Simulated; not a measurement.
# CH5Al: composite energy at a relaxed geometry

Wanted for CH5Al: a composite energy at a relaxed geometry. SMILES: [CH3][AlH2].

Computed with an electronic-structure code, driven from Python. The levels of theory stand in the script.

### Step 1. Starting point

Bond lengths: C1–Al2 1.998 Å, C1–H3 1.111 Å, C1–H4 1.119 Å, C1–H5 1.068 Å, Al2–H6 1.601 Å, Al2–H7 1.625 Å. Angles: C1–Al2–H6 118.3°, C1–Al2–H7 116.2°, H6–Al2–H7 113.4°, Al2–C1–H3 109.8°, Al2–C1–H4 104.8°, Al2–C1–H5 111.8°, H3–C1–H4 107.3°, H3–C1–H5 115.2°, H4–C1–H5 107.2°.

Input file ch5al.xyz:

```xyz
7

C    -0.45310   -0.71900   -0.37430
Al    0.42160    0.95660    0.27470
H    -1.04830   -1.17370    0.44580
H    -1.17330   -0.37880   -1.16000
H     0.24480   -1.37400   -0.84740
H     0.09060    1.45900    1.75880
H     1.97890    1.16190   -0.14330
```

### Step 2. Script

run_composite.py reads:

```python
"""A composite energy for CH5Al: DFT geometry, MP2 basis limit, coupled-cluster correction."""

import dft
import numpy as np

BASIS = "def2-SVP"
FUNCTIONAL = "pbe0"
DISPERSION = "d4"

molecule = dft.Crystal.molecule_from_extxyz("ch5al.xyz")

setup = (
    molecule.calculation()
    .basis(gaussian=BASIS)
    .functional(FUNCTIONAL, dispersion=DISPERSION)
)
symbols = [site.symbol for site in molecule.cartesian_sites]
start = np.array([site.position_ang for site in molecule.cartesian_sites], dtype=float)
r = setup.relax(force_tolerance=0.01, max_steps=100).run(threads=1).report
end = np.array(r["positions_ang"])
print("final positions (A) and the move of each atom")
for symbol, xyz, old in zip(symbols, end, start):
    print(f"{symbol:2s} {xyz[0]:10.5f} {xyz[1]:10.5f} {xyz[2]:10.5f}   {np.linalg.norm(xyz - old):7.4f}")

minimum = dft.Crystal.molecule()
for symbol, place in zip(symbols, end):
    minimum = minimum.atom(symbol, place.tolist())
at_minimum = minimum.calculation()
# MP2 extrapolated to the basis limit, plus the small-basis difference CCSD(T) - MP2
level = lambda method, basis: at_minimum.basis(gaussian=basis).correlation(method).run(threads=1).report
small, large, cluster = level("mp2", "cc-pVDZ"), level("mp2", "cc-pVTZ"), level("ccsd_t", "cc-pVDZ")
corr = lambda each: (each["free_energy_ev"] - each["reference_energy_ev"]) / 27.211386246
mp2_limit = (27 * corr(large) - 8 * corr(small)) / 19
pieces = {"HF / cc-pVTZ": large["reference_energy_ev"] / 27.211386246, "MP2 correlation, DZ-TZ limit": mp2_limit, "CCSD(T) - MP2 / cc-pVDZ": corr(cluster) - corr(small)}
for name, value in pieces.items():
    print(f"{name:32s} {value:14.6f} Ha")
print(f"{'sum':32s} {sum(pieces.values()):14.6f} Ha")
print("T1 diagnostic", round(cluster["correlation"]["coupled_cluster"]["t1_diagnostic"], 4))
```

### Step 3. The run

Started as:

```
> python run_composite.py
```

What it wrote:

```text
final positions (A) and the move of each atom
C    -0.44869   -0.69657   -0.35553    0.0296
Al    0.56552    0.78124    0.42685    0.2732
H    -1.06989   -1.22586    0.38467    0.0832
H    -1.14020   -0.30568   -1.12449    0.0878
H     0.19613   -1.43341   -0.86094    0.0780
H     0.01780    1.55524    1.70847    0.1307
H     1.94054    1.25703   -0.22473    0.1310
HF / cc-pVTZ                        -282.705945 Ha
MP2 correlation, DZ-TZ limit          -0.291457 Ha
CCSD(T) - MP2 / cc-pVDZ               -0.042088 Ha
sum                                 -283.039490 Ha
T1 diagnostic 0.0086
```

Run time: 10 s. Hardware: 1 thread of Arm Neoverse V1, shared host; peak memory 0.26 GiB.

### Step 4. Path of the relaxation of run 0

Relaxation path:

| step | E - E(step 1) (eV) | largest force component (eV/Å) |
| --- | --- | --- |
| 1 | 0.0000 | 2.1053 |
| 2 | -0.3296 | 0.8712 |
| 3 | -0.3707 | 0.2037 |
| 4 | -0.3769 | 0.0352 |
| 5 | -0.3772 | 0.0032 |

Step 1 is the start.

Before: Bond lengths: C1–Al2 1.998 Å, C1–H3 1.111 Å, C1–H4 1.119 Å, C1–H5 1.068 Å, Al2–H6 1.601 Å, Al2–H7 1.625 Å. Angles: C1–Al2–H6 118.3°, C1–Al2–H7 116.2°, H6–Al2–H7 113.4°, Al2–C1–H3 109.8°, Al2–C1–H4 104.8°, Al2–C1–H5 111.8°, H3–C1–H4 107.3°, H3–C1–H5 115.2°, H4–C1–H5 107.2°.

After: Bond lengths: C1–Al2 1.956 Å, C1–H3 1.102 Å, C1–H4 1.106 Å, C1–H5 1.102 Å, Al2–H6 1.594 Å, Al2–H7 1.594 Å. Angles: C1–Al2–H6 120.7°, C1–Al2–H7 120.6°, H6–Al2–H7 118.7°, Al2–C1–H3 112.7°, Al2–C1–H4 109.6°, Al2–C1–H5 112.7°, H3–C1–H4 106.5°, H3–C1–H5 108.5°, H4–C1–H5 106.5°.

Run 0 is this relaxation; the runs after it count from 1.

### Step 5. Run by run

From the records of these 3 runs:

| run | basis | method | energy (eV) | iterations in all | CPU time (s) |
| --- | --- | --- | --- | --- | --- |
| 1 | cc-pVDZ | mp2 | -7698.1219 | 11 | 0.3 |
| 2 | cc-pVTZ | mp2 | -7700.1842 | 11 | 1.3 |
| 3 | cc-pVDZ | ccsd_t | -7699.2672 | 16 | 0.7 |

### Step 6. Results

| quantity | value |
| --- | --- |
| T1 diagnostic | 0.0086 |
| composite energy | -283.039490 Ha |
| runs compared | 3 |

All 3 runs converged (11 to 16 cycles). A T1 diagnostic under about 0.02 supports a single-reference treatment, as here. Run 0: After 4 moves the largest shift is 0.273 Å, of atom 2 (Al). Reading the output:
- The sum leaves out core correlation, relativity, the Hartree-Fock basis error and zero-point energy; a DZ-TZ extrapolation is rough.
- Inner cores stay frozen, so this is valence correlation.
- For Al to Cl the sets with a tight d function, cc-pV(X+d)Z, are usual.
- An extrapolation from small basis sets is rough.
